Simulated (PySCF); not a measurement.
# C4H8Cl2 (1,2-dichlorobutane) at 6 levels

We compute a comparison of 6 runs (B2PLYP/6-31G*, BHLYP/6-31G*, CAM-B3LYP/6-31G*, M06-2X/6-31G*, wB97M-V/6-31G*, wB97X/6-31G*) of C4H8Cl2 (1,2-dichlorobutane). Input form: a Python script.

Program for the calculation: PySCF 2.14.0.

### 1 The system as given

C4H8Cl2: 14 atoms, total charge 0, spin state singlet. SMILES: `CCC(Cl)CCl`. The shape is that of a GFN2-xTB optimisation. This is a higher conformer, about 8 kJ/mol above the lowest found by a separate search.

Bond lengths: C1–C2 1.524 Å, C2–C3 1.526 Å, C3–Cl4 1.792 Å, C3–C5 1.519 Å, C5–Cl6 1.783 Å, C1–H7 1.087 Å, C1–H8 1.087 Å, C1–H9 1.087 Å, C2–H10 1.091 Å, C2–H11 1.093 Å, C3–H12 1.093 Å, C5–H13 1.091 Å, C5–H14 1.090 Å. Some angles: C1–C2–C3 112.1°, C2–C3–Cl4 109.6°, C2–C3–C5 111.7°, Cl4–C3–C5 108.7°, C3–C5–Cl6 111.1°, C1–C2–H10 109.8°, C1–C2–H11 109.5°, C3–C2–H10 109.1°, C3–C2–H11 108.1°, C2–C1–H7 110.1°.

### 2 The energy at B2PLYP/6-31G(d) (spherical functions) (run 1)

Contents of input.py:

```python
# CCC(Cl)CCl
from pyscf import gto, dft, mp

mol = gto.M(
    atom='''
C       -0.102100      -1.695040       1.010380
C        0.351810      -0.747860      -0.093440
C       -0.276120       0.636340       0.044610
Cl      -2.049730       0.518120      -0.184000
C        0.282400       1.609720      -0.978640
Cl      -0.320950       3.262060      -0.689190
H        0.358410      -2.670360       0.878460
H       -1.181650      -1.815510       0.986630
H        0.181640      -1.308130       1.986100
H        0.090400      -1.163620      -1.067960
H        1.437750      -0.633540      -0.052820
H       -0.128840       1.025320       1.055710
H        1.369800       1.652540      -0.905860
H       -0.012820       1.329970      -1.989990
''',
    spin=0,
    basis='6-31g*',
    verbose=3,
    max_memory=1860,
)

mf = dft.RKS(mol)
mf.xc = '0.53*HF + 0.47*B88, 0.73*LYP'
mf.conv_tol = 1e-10
mf.grids.level = 5
mf.kernel()
if not mf.converged:
    mf = mf.newton().run(mf.mo_coeff, mf.mo_occ)

pt = mp.MP2(mf, frozen=14).run()
e_final = mf.e_tot + 0.27 * pt.e_corr
print('PT2 part  %.8f' % (0.27 * pt.e_corr))
print('Final energy', e_final)
```

Launch:

```bash
$ OMP_NUM_THREADS=1 python input.py
```

The program printed:

```text
converged SCF energy = -1076.84588806814
E(RMP2) = -1077.79592990444  E_corr = -0.950041836295812
E(SCS-RMP2) = -1077.77960508037  E_corr = -0.933717012231191
PT2 part  -0.25651130
Final energy -1077.1023993639417
```

It took 43 s on 1 thread of Intel Xeon at 2.70GHz, shared host; peak memory 0.59 GiB.

### 3 A single-point energy at BHLYP/6-31G(d) (spherical functions) (run 2)

Contents of job.py:

```python
from pyscf import gto, dft

mol = gto.M(
    atom='''
C     -0.192941    -3.203161     1.909341
C      0.664825    -1.413251    -0.176576
C     -0.521791     1.202508     0.084301
Cl    -3.873428     0.979105    -0.347710
C      0.533659     3.041930    -1.849362
Cl    -0.606508     6.164400    -1.302380
H      0.677297    -5.046249     1.660049
H     -2.232995    -3.430817     1.864460
H      0.343250    -2.472007     3.753185
H      0.170831    -2.198923    -2.018152
H      2.716954    -1.197217    -0.099815
H     -0.243472     1.937574     1.995003
H      2.588547     3.122848    -1.711827
H     -0.024226     2.513279    -3.760536
''',
    verbose=4,
    basis='6-31g*',
    max_memory=1860,
    unit='bohr',
)

myscf = dft.RKS(mol, xc='bhandhlyp')
myscf.grids.level = 5
myscf.conv_tol = 1e-10
myscf.kernel()
if not myscf.converged:
    myscf = myscf.newton().run(myscf.mo_coeff, myscf.mo_occ)

e_final = myscf.e_tot
print('Final energy', e_final)
```

Launch:

```bash
$ OMP_NUM_THREADS=1 python job.py
```

The program printed:

```text
PySCF version 2.14.0

[... 84 lines left out ...]
converged SCF energy = -1077.50573404167
Final energy -1077.5057340416747
```

Wall time 58 s (1 thread of Intel Xeon at 2.70GHz, shared host); peak memory 0.59 GiB.

### 4 The energy at CAM-B3LYP/6-31G(d) (spherical functions) (run 3)

Contents of job.py:

```python
# CCC(Cl)CCl
from pyscf import gto, dft

mol = gto.M(
    atom='''
C       -0.102100      -1.695040       1.010380
C        0.351810      -0.747860      -0.093440
C       -0.276120       0.636340       0.044610
Cl      -2.049730       0.518120      -0.184000
C        0.282400       1.609720      -0.978640
Cl      -0.320950       3.262060      -0.689190
H        0.358410      -2.670360       0.878460
H       -1.181650      -1.815510       0.986630
H        0.181640      -1.308130       1.986100
H        0.090400      -1.163620      -1.067960
H        1.437750      -0.633540      -0.052820
H       -0.128840       1.025320       1.055710
H        1.369800       1.652540      -0.905860
H       -0.012820       1.329970      -1.989990
''',
    spin=0,
    basis='6-31g*',
    verbose=3,
    max_memory=1860,
)

ks = dft.RKS(mol, xc='cam-b3lyp')
ks.conv_tol = 1e-10
ks.grids.level = 5
ks.kernel()
if not ks.converged:
    ks = ks.newton().run(ks.mo_coeff, ks.mo_occ)

e_final = ks.e_tot
print(f'total energy: {e_final:.8f} hartree')
```

Launch:

```bash
$ OMP_NUM_THREADS=1 python job.py
```

The program printed:

```text
converged SCF energy = -1077.53371154786
total energy: -1077.53371155 hartree
```

Run time: 93 s. Hardware: 1 thread of Intel Xeon at 2.70GHz, shared host; peak memory 0.59 GiB.

Runs 4 to 5 aren't shown in full; the table further down has their settings and results.

### 5 The energy at wB97X/6-31G(d) (spherical functions) (run 6)

Contents of input.py:

```python
from pyscf import gto, dft

mol = gto.Mole()
mol.atom = [
    ('C', (-0.102100, -1.695040, 1.010380)),
    ('C', (0.351810, -0.747860, -0.093440)),
    ('C', (-0.276120, 0.636340, 0.044610)),
    ('Cl', (-2.049730, 0.518120, -0.184000)),
    ('C', (0.282400, 1.609720, -0.978640)),
    ('Cl', (-0.320950, 3.262060, -0.689190)),
    ('H', (0.358410, -2.670360, 0.878460)),
    ('H', (-1.181650, -1.815510, 0.986630)),
    ('H', (0.181640, -1.308130, 1.986100)),
    ('H', (0.090400, -1.163620, -1.067960)),
    ('H', (1.437750, -0.633540, -0.052820)),
    ('H', (-0.128840, 1.025320, 1.055710)),
    ('H', (1.369800, 1.652540, -0.905860)),
    ('H', (-0.012820, 1.329970, -1.989990)),
]
mol.max_memory = 1860
mol.charge = 0
mol.basis = '6-31g*'
mol.verbose = 4
mol.build()

ks = dft.RKS(mol, xc='wb97x')
ks.grids.level = 5
ks.conv_tol = 1e-10
ks.kernel()
if not ks.converged:
    ks = ks.newton().run(ks.mo_coeff, ks.mo_occ)

e_final = ks.e_tot
print('Final energy', e_final)
```

Launch:

```bash
$ OMP_NUM_THREADS=1 python input.py
```

The program printed:

```text
PySCF version 2.14.0

[... 81 lines left out ...]
converged SCF energy = -1077.56710105415
Final energy -1077.5671010541469
```

It took 73 s on 1 thread of Intel Xeon at 2.70GHz, shared host; peak memory 0.59 GiB.

### 6 Overview of the runs

```csv
run,level,frozen core orbitals,nlc grid,energy (Eh),dipole moment (D),HOMO energy (eV),LUMO energy (eV),wall time
1,B2PLYP/6-31G* (spherical functions),14,–,-1077.102399,3.33,-9.49,2.28,43 s
2,BHLYP/6-31G* (spherical functions),–,–,-1077.505734,3.32,-9.54,1.91,58 s
3,CAM-B3LYP/6-31G* (spherical functions),–,–,-1077.533712,3.25,-9.61,1.94,93 s
4,M06-2X/6-31G* (spherical functions),–,–,-1077.488864,3.25,-9.62,1.68,89 s
5,wB97M-V/6-31G* (spherical functions),–,1,-1077.474586,3.22,-10.53,2.91,4.5 min
6,wB97X/6-31G* (spherical functions),–,–,-1077.567101,3.30,-10.73,2.97,73 s
```

### 7 Summary of results

| quantity | value |
| --- | --- |
| run 6: total energy | -1077.56710 Eh |
| run 6: dipole moment | 3.30 D |
| run 6: HOMO energy | -10.73 eV |
| run 6: LUMO energy | 2.97 eV |
| run 6: HOMO–LUMO gap | 13.70 eV |

In words: The dipole moment (its size) runs from 3.22 D (wB97M-V/6-31G*) to 3.33 D (B2PLYP/6-31G*). A double hybrid's value is that of its SCF part. The HOMO–LUMO gap runs from 11.30 eV (M06-2X/6-31G*) to 13.70 eV (wB97X/6-31G*). Totals of different functionals can't be ranked against each other. All runs together took 10 min, the longest 4.5 min.
